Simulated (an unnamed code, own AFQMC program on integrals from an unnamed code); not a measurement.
Where AFQMC and coupled cluster stand for C₄H₉AlO, singlet

```xyz
15

C    -2.0289   -1.9031    1.6380
C    -1.2982   -1.4074    0.6352
O    -0.5115   -0.3311    0.7410
Al    0.5462    0.5975   -0.2604
C     1.3935    2.0991    0.6406
C     0.7633    0.0420   -2.1202
H    -2.6481   -2.7862    1.4754
H    -2.0188   -1.4371    2.6261
H    -1.3211   -1.8902   -0.3553
H     1.9738    2.7392   -0.0422
H     0.6435    2.7303    1.1454
H     2.0796    1.7426    1.4278
H     1.1478   -0.9900   -2.1899
H    -0.2006    0.0514   -2.6574
H     1.4578    0.6926   -2.6750
```

Basis def2-SVP. Noble-gas cores (and the filled d shells of Ga–Kr and In–Xe) are frozen. AFQMC by an in-house program on the Cholesky factors that the unnamed code writes for its CCSD(T) run. The CISD trial takes its coefficients from CCSD amplitudes. Released means that phaseless walkers are propagated on without the constraint, phases kept. Error bars are statistical, one sigma.

Determinant: RHF, the one that the program's search chose, which needn't be the lowest solution. The geometry is a PBE0/def2-SVP stationary point of this or a neighbouring charge and spin state.

No full CI on the walks' own integrals is used here. The released AFQMC energy serves as the reference, which it does only where one determinant dominates, the energy is flat over the last release times and near the phaseless one (40 meV or 2 meV an electron, half that with transition metals). On small molecules, where full CI could be run and the noise was under 10 meV, such values lay within 10 meV of it in 19 cases of 20, a flattering rate, since the rule was set on those same cases; what remains of the bias isn't in the error bar.

Cautions: the released value is read at 0.60 1/Eh with a noise of 24 meV, more than in the cases checked (meV from the phaseless value at times in 1/Eh: -25 ± 17 at 0.20, 1 ± 18 at 0.40, -15 ± 24 at 0.60).

The T1 diagnostic is 0.0123, the weight of the determinant in the CISD state is 0.745 and the size of the correlated space is 34 electrons in 123 orbitals.

Reference: AFQMC with the constraint released, correlation energy -24.314 ± 0.024 eV.

```tsv
level	E − E(reference) (meV)	share of correlation (%)
HF	24314.5 ± 24.5	0.00
MP2	2543.2 ± 24.5	89.54
CCSD	812.8 ± 24.5	96.66
CCSD(T)	104.3 ± 24.5	99.57
ph-AFQMC/CISD	15.1 ± 28.6	99.94
```

Released energies are given only where the last usable release times agree within the noise; a slower fall can still hide under it.

Wall time with 15 atoms in the input: CCSD(T)/def2-SVP in the unnamed code, 4 s on one NVIDIA H100 GPU, with one thread of AMD EPYC 7R13 (Zen 3). The hosts and some GPUs were shared with other jobs. The unnamed code was a development build.
